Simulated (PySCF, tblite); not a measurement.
**H₅O₂F, a solvent cluster: infrared bands, interaction energy, NMR shifts, spin-spin couplings and electronic excitations**

Aim: the infrared bands, interaction energy, NMR shifts, spin-spin couplings and electronic excitations of 2 × `O` with `F`.

Computed with tblite 0.8.0 and PySCF 2.14.0; each step states its level. No surroundings beyond the atoms listed, unless a continuum is named. Atoms count from 0, parts from 1.

### 1 Starting point

8 atoms, charge 0, multiplicity 1; geometry: rigid parts in contact. Parts: 1 = atoms 0–2, `O`, charge 0; 2 = atoms 3–5, `O`, charge 0; 3 = atoms 6–7, `F`, charge 0.

### 2 Bringing the parts together with GFN2-xTB

The job: settings as JSON, then the geometry in Å.

```
{"job": {"kind": "dock", "xc": "GFN2-xTB", "basis": "xTB"}, "charge": 0, "multiplicity": 1, "parts": [{"atoms": "0-2", "charge": 0, "multiplicity": 1}, {"atoms": "3-5", "charge": 0, "multiplicity": 1}, {"atoms": "6-7", "charge": 0, "multiplicity": 1}]}
O      0.077739     0.124377    -0.404786
H     -0.586438     0.277022     0.275543
H      0.653549    -0.552688    -0.043556
O      1.884113     2.111604     0.483693
H      2.746952     2.360054     0.148348
H      1.398604     1.625379    -0.201550
F      0.966515     0.794809     2.412630
H      1.438060     1.400181     1.832027
```

Method: GFN2-xTB search for minima from random contacts, gas phase.

On the command line:

```
> OMP_NUM_THREADS=1 python cluster_run.py task.json out
```

This one command runs all jobs of the session in turn.

Standard output:

```text
step      E/eV     max force
  0    -418.84137    0.197
  1    -418.84301    0.186
  2    -418.85047    0.321
  3    -418.86301    0.505
  4    -418.87053    0.428
  5    -418.87464    0.156
  6    -418.87601    0.140
  7    -418.87858    0.234
  8    -418.88278    0.350
  9    -418.88757    0.346
 10    -418.89129    0.207
 11    -418.89459    0.167
 12    -418.89689    0.186
 13    -418.89895    0.187
 14    -418.90053    0.121
 15    -418.90163    0.116
 16    -418.90269    0.172
 17    -418.90388    0.176
 18    -418.90519    0.105
 19    -418.90548    0.063
 20    -418.90568    0.049
 21    -418.90594    0.085
 22    -418.90655    0.135
 23    -418.90751    0.159
 24    -418.90852    0.119
 25    -418.90901    0.046
 26    -418.90911    0.027
 27    -418.90917    0.029
 28    -418.90928    0.035
 29    -418.90946    0.037
 30    -418.90973    0.040
 31    -418.90999    0.050
 32    -418.91021    0.062
 33    -418.91046    0.058
 34    -418.91074    0.048
 35    -418.91103    0.041
 36    -418.91120    0.054
 37    -418.91133    0.041
 38    -418.91148    0.031
 39    -418.91170    0.039
 40    -418.91198    0.059
 41    -418.91234    0.081
 42    -418.91290    0.087
 43    -418.91401    0.160
 44    -418.91557    0.181
 45    -418.91680    0.396
 46    -418.87855    1.255
 47    -418.91773    0.632
 48    -418.90484    1.116
 49    -418.92199    0.083
 50    -418.92259    0.132
 51    -418.92349    0.117
 52    -418.92585    0.115
 53    -418.92714    0.169
 54    -418.92760    0.236
 55    -418.92932    0.135
 56    -418.93058    0.117
 57    -418.93232    0.156
 58    -418.93283    0.061
 59    -418.93329    0.063
 60    -418.93412    0.077
 61    -418.93483    0.107
 62    -418.93583    0.110
 63    -418.93648    0.142
 64    -418.93715    0.162
 65    -418.93801    0.198
 66    -418.93943    0.149
 67    -418.94060    0.086
 68    -418.94089    0.079
 69    -418.94094    0.019
 70    -418.94098    0.023
 71    -418.94106    0.041
 72    -418.94118    0.056
 73    -418.94134    0.055
 74    -418.94146    0.036
 75    -418.94150    0.023
 76    -418.94152    0.014

distinct minima (kcal/mol above the lowest): 0.00
binding energy -19.989 kcal/mol
```

Relaxation path: (the energy doesn't fall at every step)

| step | energy from step 0 (eV) | largest force (eV/Å) |
| --- | --- | --- |
| 0 | 0.0000 | 0.1977 |
| 3 | -0.0216 | 0.5051 |
| 6 | -0.0346 | 0.1392 |
| 9 | -0.0462 | 0.3459 |
| 12 | -0.0555 | 0.1865 |
| 15 | -0.0603 | 0.1155 |
| 18 | -0.0638 | 0.1046 |
| 21 | -0.0646 | 0.0844 |
| 24 | -0.0672 | 0.1186 |
| 27 | -0.0678 | 0.0293 |
| 30 | -0.0684 | 0.0396 |
| 33 | -0.0691 | 0.0576 |
| 36 | -0.0698 | 0.0532 |
| 39 | -0.0703 | 0.0392 |
| 42 | -0.0715 | 0.0865 |
| 45 | -0.0754 | 0.3956 |
| 48 | -0.0635 | 1.1164 |
| 51 | -0.0821 | 0.1163 |
| 54 | -0.0862 | 0.2359 |
| 57 | -0.0910 | 0.1556 |
| 60 | -0.0928 | 0.0775 |
| 63 | -0.0951 | 0.1415 |
| 66 | -0.0981 | 0.1489 |
| 69 | -0.0996 | 0.0191 |
| 72 | -0.0998 | 0.0553 |
| 75 | -0.1001 | 0.0226 |
| 76 | -0.1002 | 0.0137 |

Close pairs (by a distance rule), those that changed most:

| bond | before (Å) | after (Å) | change (Å) |
| --- | --- | --- | --- |
| F6–H7 | 0.962 | 0.978 | +0.016 |
| O3–H5 | 0.970 | 0.979 | +0.009 |
| O0–H2 | 0.959 | 0.965 | +0.006 |
| O0–H1 | 0.963 | 0.959 | -0.004 |
| O3–H4 | 0.958 | 0.960 | +0.001 |

Contacts between the parts in the structure taken on (a selection, picked against the atoms' radii; other short pairs can be missing):

| atoms | distance (Å) | kind (by distance and angle) | angle (°) |
| --- | --- | --- | --- |
| H7···O3 | 1.52 | hydrogen bond | 163 |
| H5···O0 | 1.81 | hydrogen bond | 150 |
| H2···F6 | 2.15 | hydrogen bond | 131 |

### 3 Infrared spectrum: GFN2-xTB

The job: settings as JSON, then the geometry in Å.

```
{"job": {"kind": "ir", "xc": "GFN2-xTB", "basis": "xTB"}, "charge": 0, "multiplicity": 1, "parts": [{"atoms": "0-2", "charge": 0, "multiplicity": 1}, {"atoms": "3-5", "charge": 0, "multiplicity": 1}, {"atoms": "6-7", "charge": 0, "multiplicity": 1}]}
O      0.264020     0.148827    -0.310456
H     -0.691182     0.166849    -0.390095
H      0.460412    -0.241893     0.550324
O      1.774499     2.241450     0.495963
H      2.677434     2.159304     0.181221
H      1.218271     1.669933    -0.071937
F      1.331642     0.622341     2.317965
H      1.543998     1.373927     1.729365
```

Level: GFN2-xTB harmonic vibrations, gas phase.

Standard output:

```text
mode    cm-1     km/mol
  1     119.9     21.81
  2     142.1     56.59
  3     236.0     39.99
  4     254.7     93.10
  5     317.1      9.40
  6     379.9    118.72
  7     386.9     43.60
  8     475.5    319.34
  9     642.1    417.04
 10     881.1    379.78
 11     986.0    258.04
 12    1503.7    119.56
 13    1535.6    226.68
 14    2852.4   1416.53
 15    3280.9    552.54
 16    3546.5     95.43
 17    3638.4     16.98
 18    3657.1     19.55
```

The strongest bands and the atoms that carry them:

| cm⁻¹ | km/mol | atoms |
| --- | --- | --- |
| 476 | 319.3 | H2 68 % |
| 642 | 417.0 | H5 57 %, H7 28 % |
| 881 | 379.8 | H7 83 % |
| 986 | 258.0 | H7 71 %, H5 21 % |
| 2852 | 1416.5 | H7 93 % |
| 3281 | 552.5 | H5 92 % |

Strongest bands of the parts alone (cm⁻¹, km/mol): part 1: 1540 (133), 3643 (7), 3651 (17); part 2: 1540 (133), 3643 (7), 3651 (17); part 3: 3763 (72).

On forming the cluster at 298.15 K and 1 atm (harmonic, kcal/mol): zero-point energy +4.87, all enthalpy terms beyond the electronic energy +2.85, −TΔS +16.33.

### 4 Optimising the geometry at PBE0-D3(BJ)/def2-SVPD

The job: settings as JSON, then the geometry in Å.

```
{"job": {"xc": "PBE0", "basis": "def2-SVPD", "d3": "d3bj", "grid": 2, "kind": "geom"}, "charge": 0, "multiplicity": 1, "parts": [{"atoms": "0-2", "charge": 0, "multiplicity": 1}, {"atoms": "3-5", "charge": 0, "multiplicity": 1}, {"atoms": "6-7", "charge": 0, "multiplicity": 1}]}
O      0.264020     0.148827    -0.310456
H     -0.691182     0.166849    -0.390095
H      0.460412    -0.241893     0.550324
O      1.774499     2.241450     0.495963
H      2.677434     2.159304     0.181221
H      1.218271     1.669933    -0.071937
F      1.331642     0.622341     2.317965
H      1.543998     1.373927     1.729365
```

Standard output:

```text
step   0  E = -252.90390171  max force = 0.008858
step   1  E = -252.90475183  max force = 0.001797
step   2  E = -252.90482207  max force = 0.001223
step   3  E = -252.90489103  max force = 0.000404
step   4  E = -252.90489875  max force = 0.000665
step   5  E = -252.90491113  max force = 0.000374
optimisation converged
```

Wall time 18 s (1 thread of AMD EPYC 7R13, shared host); peak memory 0.49 GiB.

Step by step:

| step | energy from step 0 (eV) | largest force component (eV/Å) |
| --- | --- | --- |
| 0 | 0.0000 | 0.4555 |
| 1 | -0.0231 | 0.0924 |
| 2 | -0.0250 | 0.0629 |
| 3 | -0.0269 | 0.0208 |
| 4 | -0.0271 | 0.0342 |
| 5 | -0.0275 | 0.0192 |

Distances of close pairs at the start and the end, largest changes first:

| bond | before (Å) | after (Å) | change (Å) |
| --- | --- | --- | --- |
| F6–H7 | 0.978 | 0.962 | -0.016 |
| O0–H2 | 0.965 | 0.970 | +0.005 |
| O0–H1 | 0.959 | 0.960 | +0.001 |
| O3–H4 | 0.960 | 0.961 | +0.001 |
| O3–H5 | 0.979 | 0.980 | +0.001 |

The final coordinates are the input of the step that follows.

| at the end point | value |
| --- | --- |
| point group (found at 0.08 Å tolerance) | C1 |
| rotational constants (GHz, main isotopes) | 8.398, 6.586, 3.748 |
| dipole moment (D) | 2.24 |

Contacts at the end point (a selection, picked against the atoms' radii; other short pairs can be missing):

| atoms | distance (Å) | kind (by distance and angle) | angle (°) |
| --- | --- | --- | --- |
| H7···O3 | 1.57 | hydrogen bond | 162 |
| H5···O0 | 1.82 | hydrogen bond | 148 |
| H2···F6 | 1.99 | hydrogen bond | 140 |

Against the parts relaxed at this level the binding energy is -21.40 kcal/mol, without counterpoise.

### 5 Counterpoise and decomposition: PBE0-D3(BJ)/def2-TZVPD

The job: settings as JSON, then the geometry in Å.

```
{"job": {"kind": "inter", "xc": "PBE0", "basis": "def2-TZVPD", "disp": "d3bj", "pairs": true}, "charge": 0, "multiplicity": 1, "parts": [{"atoms": "0-2", "charge": 0, "multiplicity": 1}, {"atoms": "3-5", "charge": 0, "multiplicity": 1}, {"atoms": "6-7", "charge": 0, "multiplicity": 1}]}
O      0.260463     0.159849    -0.276072
H     -0.676577     0.144095    -0.484768
H      0.333039    -0.055760     0.667104
O      1.860186     2.196899     0.485495
H      2.752389     2.171570     0.129418
H      1.306768     1.639890    -0.100629
F      1.217331     0.618279     2.322837
H      1.569523     1.303616     1.747358
```

Method: PBE0-D3(BJ)/def2-TZVPD interaction energy, counterpoise and uncorrected, gas phase.

Standard output:

```text
part 1, own basis, geometry of the cluster
coarse grid: 2328 points
cycle   1  E = -76.3041281494  dE = -1.121e-02  |g| = 6.567e-01  |ddm| = 8.998e-01
cycle   2  E = -76.1862842857  dE =  1.178e-01  |g| = 1.039e+00  |ddm| = 7.276e-01
cycle   3  E = -76.3817945980  dE = -1.955e-01  |g| = 3.156e-02  |ddm| = 4.411e-01
cycle   4  E = -76.3819800992  dE = -1.855e-04  |g| = 5.903e-03  |ddm| = 1.619e-02
cycle   5  E = -76.3819853018  dE = -5.203e-06  |g| = 7.906e-04  |ddm| = 2.503e-03
final grid: 21952 points
cycle   6  E = -76.3807401851  dE = -1.537e-05  |g| = 3.382e-03  |ddm| = 8.850e-03
cycle   7  E = -76.3807382874  dE =  1.898e-06  |g| = 4.649e-03  |ddm| = 3.129e-03
cycle   8  E = -76.3807418449  dE = -3.557e-06  |g| = 2.625e-04  |ddm| = 1.933e-03
cycle   9  E = -76.3807418565  dE = -1.156e-08  |g| = 2.254e-05  |ddm| = 1.081e-04
cycle  10  E = -76.3807418566  dE = -9.663e-11  |g| = 3.339e-06  |ddm| = 1.287e-05
converged SCF energy = -76.3807418566

part 2, own basis, geometry of the cluster
coarse grid: 2328 points
cycle   1  E = -76.3038488952  dE = -1.763e-02  |g| = 6.563e-01  |ddm| = 8.976e-01
cycle   2  E = -76.1835882464  dE =  1.203e-01  |g| = 1.045e+00  |ddm| = 7.308e-01
cycle   3  E = -76.3816754788  dE = -1.981e-01  |g| = 3.180e-02  |ddm| = 4.440e-01
cycle   4  E = -76.3818642240  dE = -1.887e-04  |g| = 5.970e-03  |ddm| = 1.630e-02
cycle   5  E = -76.3818695472  dE = -5.323e-06  |g| = 8.022e-04  |ddm| = 2.517e-03
final grid: 21952 points
cycle   6  E = -76.3804212170  dE = -1.588e-05  |g| = 3.311e-03  |ddm| = 7.411e-03
cycle   7  E = -76.3804194070  dE =  1.810e-06  |g| = 4.532e-03  |ddm| = 3.039e-03
cycle   8  E = -76.3804227937  dE = -3.387e-06  |g| = 2.834e-04  |ddm| = 1.897e-03
cycle   9  E = -76.3804228072  dE = -1.343e-08  |g| = 2.546e-05  |ddm| = 1.151e-04
cycle  10  E = -76.3804228073  dE = -1.241e-10  |g| = 3.517e-06  |ddm| = 1.441e-05
converged SCF energy = -76.3804228073

part 3, own basis, geometry of the cluster
coarse grid: 1712 points
cycle   1  E = -100.3497374894  dE = -6.154e-02  |g| = 4.999e-01  |ddm| = 6.134e-01
cycle   2  E = -100.3025672630  dE =  4.717e-02  |g| = 7.801e-01  |ddm| = 5.299e-01
cycle   3  E = -100.3915705511  dE = -8.900e-02  |g| = 2.378e-02  |ddm| = 3.028e-01
cycle   4  E = -100.3916541900  dE = -8.364e-05  |g| = 4.851e-03  |ddm| = 1.033e-02
cycle   5  E = -100.3916568969  dE = -2.707e-06  |g| = 3.969e-04  |ddm| = 1.456e-03
final grid: 16976 points
cycle   6  E = -100.3931637824  dE = -2.283e-05  |g| = 2.713e-03  |ddm| = 8.382e-03
cycle   7  E = -100.3931628332  dE =  9.493e-07  |g| = 3.792e-03  |ddm| = 2.298e-03
cycle   8  E = -100.3931648067  dE = -1.974e-06  |g| = 1.006e-04  |ddm| = 1.398e-03
cycle   9  E = -100.3931648081  dE = -1.344e-09  |g| = 1.959e-05  |ddm| = 3.988e-05
cycle  10  E = -100.3931648081  dE = -5.514e-11  |g| = 3.138e-06  |ddm| = 9.814e-06
converged SCF energy = -100.3931648081

part 1, own basis, relaxed alone
coarse grid: 2328 points
cycle   1  E = -76.3044327514  dE = -5.298e-03  |g| = 6.571e-01  |ddm| = 9.011e-01
cycle   2  E = -76.1882116504  dE =  1.162e-01  |g| = 1.036e+00  |ddm| = 7.256e-01
cycle   3  E = -76.3820340652  dE = -1.938e-01  |g| = 3.132e-02  |ddm| = 4.396e-01
cycle   4  E = -76.3822163688  dE = -1.823e-04  |g| = 5.864e-03  |ddm| = 1.606e-02
cycle   5  E = -76.3822215078  dE = -5.139e-06  |g| = 7.850e-04  |ddm| = 2.507e-03
final grid: 21952 points
cycle   6  E = -76.3808944858  dE = -1.508e-05  |g| = 3.441e-03  |ddm| = 9.302e-03
cycle   7  E = -76.3808925301  dE =  1.956e-06  |g| = 4.741e-03  |ddm| = 3.312e-03
cycle   8  E = -76.3808962282  dE = -3.698e-06  |g| = 2.521e-04  |ddm| = 1.960e-03
cycle   9  E = -76.3808962388  dE = -1.063e-08  |g| = 2.398e-05  |ddm| = 1.101e-04
cycle  10  E = -76.3808962389  dE = -1.115e-10  |g| = 3.289e-06  |ddm| = 1.513e-05
converged SCF energy = -76.3808962389

part 2, own basis, relaxed alone: E = -76.3808962389 (as before)

part 3, own basis, relaxed alone
coarse grid: 1712 points
cycle   1  E = -100.3540610254  dE = -3.605e-02  |g| = 4.957e-01  |ddm| = 6.253e-01
cycle   2  E = -100.3145446104  dE =  3.952e-02  |g| = 7.430e-01  |ddm| = 5.125e-01
cycle   3  E = -100.3937821295  dE = -7.924e-02  |g| = 2.284e-02  |ddm| = 2.892e-01
cycle   4  E = -100.3938576954  dE = -7.557e-05  |g| = 4.204e-03  |ddm| = 9.787e-03
cycle   5  E = -100.3938596789  dE = -1.983e-06  |g| = 3.554e-04  |ddm| = 1.247e-03
final grid: 16976 points
cycle   6  E = -100.3948393399  dE = -1.850e-05  |g| = 3.975e-03  |ddm| = 7.423e-03
cycle   7  E = -100.3948374387  dE =  1.901e-06  |g| = 5.465e-03  |ddm| = 3.334e-03
cycle   8  E = -100.3948414783  dE = -4.040e-06  |g| = 1.000e-04  |ddm| = 2.001e-03
cycle   9  E = -100.3948414796  dE = -1.297e-09  |g| = 1.786e-05  |ddm| = 3.949e-05
cycle  10  E = -100.3948414796  dE = -4.881e-11  |g| = 3.044e-06  |ddm| = 1.028e-05
converged SCF energy = -100.3948414796

cluster
final grid: 60880 points
cycle   1  E = -253.1856260688  dE = -3.355e-02  |g| = 6.257e-02  |ddm| = 4.418e-01
cycle   2  E = -253.1863756522  dE = -7.496e-04  |g| = 4.320e-02  |ddm| = 9.232e-02
cycle   3  E = -253.1866309015  dE = -2.552e-04  |g| = 1.553e-02  |ddm| = 2.417e-02
cycle   4  E = -253.1866664424  dE = -3.554e-05  |g| = 3.063e-03  |ddm| = 8.024e-03
cycle   5  E = -253.1866683410  dE = -1.899e-06  |g| = 3.780e-04  |ddm| = 2.908e-03
cycle   6  E = -253.1866683652  dE = -2.425e-08  |g| = 8.790e-05  |ddm| = 2.404e-04
cycle   7  E = -253.1866683660  dE = -7.463e-10  |g| = 6.215e-05  |ddm| = 6.492e-05
cycle   8  E = -253.1866683666  dE = -6.359e-10  |g| = 5.066e-06  |ddm| = 2.892e-05
converged SCF energy = -253.1866683666

part 1 in the basis of the cluster
final grid: 60880 points
cycle   1  E = -76.3808416773  dE = -1.045e-04  |g| = 9.277e-04  |ddm| = 1.655e-01
cycle   2  E = -76.3808420946  dE = -4.173e-07  |g| = 3.189e-04  |ddm| = 9.450e-03
cycle   3  E = -76.3808420901  dE =  4.513e-09  |g| = 3.787e-04  |ddm| = 7.026e-04
cycle   4  E = -76.3808421139  dE = -2.387e-08  |g| = 1.545e-05  |ddm| = 2.013e-04
cycle   5  E = -76.3808421140  dE = -4.052e-11  |g| = 8.761e-07  |ddm| = 1.156e-05
converged SCF energy = -76.3808421140

part 2 in the basis of the cluster
final grid: 60880 points
cycle   1  E = -76.3805745255  dE = -1.547e-04  |g| = 1.300e-03  |ddm| = 1.883e-01
cycle   2  E = -76.3805751867  dE = -6.611e-07  |g| = 4.420e-04  |ddm| = 1.075e-02
cycle   3  E = -76.3805751756  dE =  1.103e-08  |g| = 5.335e-04  |ddm| = 9.414e-04
cycle   4  E = -76.3805752231  dE = -4.744e-08  |g| = 2.169e-05  |ddm| = 2.487e-04
cycle   5  E = -76.3805752232  dE = -7.988e-11  |g| = 1.475e-06  |ddm| = 1.370e-05
converged SCF energy = -76.3805752232

part 3 in the basis of the cluster
final grid: 60880 points
cycle   1  E = -100.3932594086  dE = -9.904e-05  |g| = 7.206e-04  |ddm| = 1.429e-01
cycle   2  E = -100.3932596072  dE = -1.985e-07  |g| = 1.196e-04  |ddm| = 7.092e-03
cycle   3  E = -100.3932596068  dE =  3.212e-10  |g| = 1.491e-04  |ddm| = 4.686e-04
cycle   4  E = -100.3932596099  dE = -3.087e-09  |g| = 1.486e-05  |ddm| = 6.313e-05
cycle   5  E = -100.3932596099  dE = -2.888e-11  |g| = 5.498e-07  |ddm| = 7.103e-06
converged SCF energy = -100.3932596099

parts 1 and 2 in the basis of the cluster
final grid: 60880 points
cycle   1  E = -152.7680397147  dE = -7.140e-03  |g| = 2.362e-02  |ddm| = 3.031e-01
cycle   2  E = -152.7681368539  dE = -9.714e-05  |g| = 1.783e-02  |ddm| = 3.617e-02
cycle   3  E = -152.7681803204  dE = -4.347e-05  |g| = 6.947e-03  |ddm| = 1.013e-02
cycle   4  E = -152.7681883992  dE = -8.079e-06  |g| = 8.209e-04  |ddm| = 3.387e-03
cycle   5  E = -152.7681885572  dE = -1.579e-07  |g| = 7.695e-05  |ddm| = 9.105e-04
cycle   6  E = -152.7681885584  dE = -1.248e-09  |g| = 3.242e-05  |ddm| = 7.272e-05
cycle   7  E = -152.7681885586  dE = -1.388e-10  |g| = 1.948e-05  |ddm| = 2.665e-05
converged SCF energy = -152.7681885586

parts 1 and 3 in the basis of the cluster
final grid: 60880 points
cycle   1  E = -176.7789739760  dE = -2.732e-03  |g| = 1.614e-02  |ddm| = 2.160e-01
cycle   2  E = -176.7790052701  dE = -3.129e-05  |g| = 1.424e-02  |ddm| = 2.202e-02
cycle   3  E = -176.7790300573  dE = -2.479e-05  |g| = 4.364e-03  |ddm| = 6.706e-03
cycle   4  E = -176.7790327960  dE = -2.739e-06  |g| = 5.065e-04  |ddm| = 2.073e-03
cycle   5  E = -176.7790328389  dE = -4.292e-08  |g| = 2.887e-04  |ddm| = 5.449e-04
cycle   6  E = -176.7790328526  dE = -1.374e-08  |g| = 3.206e-05  |ddm| = 1.254e-04
cycle   7  E = -176.7790328528  dE = -1.895e-10  |g| = 6.693e-06  |ddm| = 2.271e-05
converged SCF energy = -176.7790328528

parts 2 and 3 in the basis of the cluster
final grid: 60880 points
cycle   1  E = -176.7877458813  dE = -1.856e-02  |g| = 4.513e-02  |ddm| = 3.114e-01
cycle   2  E = -176.7881442924  dE = -3.984e-04  |g| = 2.468e-02  |ddm| = 5.498e-02
cycle   3  E = -176.7882306182  dE = -8.633e-05  |g| = 9.653e-03  |ddm| = 1.441e-02
cycle   4  E = -176.7882436714  dE = -1.305e-05  |g| = 2.346e-03  |ddm| = 4.974e-03
cycle   5  E = -176.7882446070  dE = -9.355e-07  |g| = 1.857e-04  |ddm| = 1.377e-03
cycle   6  E = -176.7882446122  dE = -5.279e-09  |g| = 6.032e-05  |ddm| = 1.186e-04
cycle   7  E = -176.7882446126  dE = -3.767e-10  |g| = 4.122e-05  |ddm| = 4.669e-05
cycle   8  E = -176.7882446129  dE = -2.635e-10  |g| = 2.955e-06  |ddm| = 1.768e-05
converged SCF energy = -176.7882446129

Interaction energy (kcal/mol)
  counterpoise      -21.054
  uncorrected       -21.280
  dispersion part    -0.979
  deformation         1.446
  binding           -19.608

Decomposition of the uncorrected value (kcal/mol)
  electrostatic     -36.489
  Pauli              37.894
  orbital           -21.706
  dispersion         -0.979

Charge of each part in the cluster: 0.020 0.026 -0.046

Pairs (kcal/mol): 1-2 -4.643, 1-3 -3.367, 2-3 -9.355
  two-body sum -17.365, many-body rest -3.689
```

It took 19 s on 1 thread of AMD EPYC 7R13, shared host; peak memory 0.52 GiB.

Contacts at this geometry (a selection, picked against the atoms' radii; other short pairs can be missing):

| atoms | distance (Å) | kind (by distance and angle) | angle (°) |
| --- | --- | --- | --- |
| H7···O3 | 1.57 | hydrogen bond | 162 |
| H5···O0 | 1.82 | hydrogen bond | 148 |
| H2···F6 | 1.99 | hydrogen bond | 140 |

The decomposition goes in steps from the parts' own densities: electrostatics between them unchanged, then the rise on making their orbitals orthogonal (called Pauli here; it holds the exchange-correlation between the parts too, so it can be small or negative at long range), then orbital relaxation, then the dispersion term. Charges of the parts share the cluster's density out in proportion to the parts' own densities.

The SCF energies in the log hold no dispersion term; the tabulated energies do.

The parts:

| part | SMILES | deformation (kcal/mol) | HOMO alone (eV) | charge in the cluster (e) |
| --- | --- | --- | --- | --- |
| 1 | O | 0.10 | -9.07 | 0.020 |
| 2 | O | 0.30 | -9.07 | 0.026 |
| 3 | F | 1.05 | -11.83 | -0.046 |

(Continued in part 2 of 4.)
